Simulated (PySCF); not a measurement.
Molecule: SMILES CC(C)(C)N, C4H11N.

Mapped SMILES: `[CH3:1][C:2]([CH3:3])([CH3:4])[NH2:5]`; H(Xn) means a hydrogen on atom n.

Geometry PBE0-D3(BJ)/def2-SVP throughout; GIAO in PySCF 2.14.0 with density-fitted response routines, gas phase, one conformer, non-relativistic; equivalent atoms averaged; basis pcSseg-1.

For orientation, KT3 gives these absolute shieldings σ: C2 134.0, C1/C3/C4 149.6, N5 187.7, H(C1)/H(C3)/H(C4) 30.24, H(N5) 31.04 ppm.

A run gave: C2 133.8, C1/C3/C4 149.3, N5 186.2, H(C1)/H(C3)/H(C4) 30.05, H(N5) 30.86 ppm (absolute shieldings σ).

Q: Which functional was used in that run?
A. B97-D
B. WP04
C. HF
D. CAM-B3LYP
E. KT2

A: E. H(N5) tells them apart best: KT2 gives 30.86, HF gives 31.45, CAM-B3LYP gives 31.06, WP04 gives 31.18, B97-D gives 31.12 ppm.

Timing: 6 timed runs behind this (inputs of 16 atoms) took 5.5 to 20 s of wall time each (median 17 s), on one thread of Arm Neoverse V1. The hosts were shared with other jobs.
